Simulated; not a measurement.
Input:

Input:
```yaml
crystal:
  periodic: [false, false, false]
  atoms:
    - {symbol: Si, position_ang: [0.00223457, -0.00101284, 0.09492492]}
    - {symbol: H, position_ang: [0.00260731, 1.28256971, -0.65129472]}
    - {symbol: H, position_ang: [-0.03389125, -1.26838990, -0.67765412]}
basis:
  gaussian:
    orbitals: def2-TZVP
magnetization: {spin_polarized: true, initial_magnetization: 2}
correlation: {method: mp2, electrons: outside_noble_gas}
relax: {f_tol: 0.003, max_steps: 100}
```

Question: Predict the final energy.

Answer: -290.10300 Eh (MP2/def2-TZVP, unrestricted reference, frozen core) for relaxed triplet SiH2. The triplet is an excited state; silylene's ground state is a singlet. The basis has 49 functions.
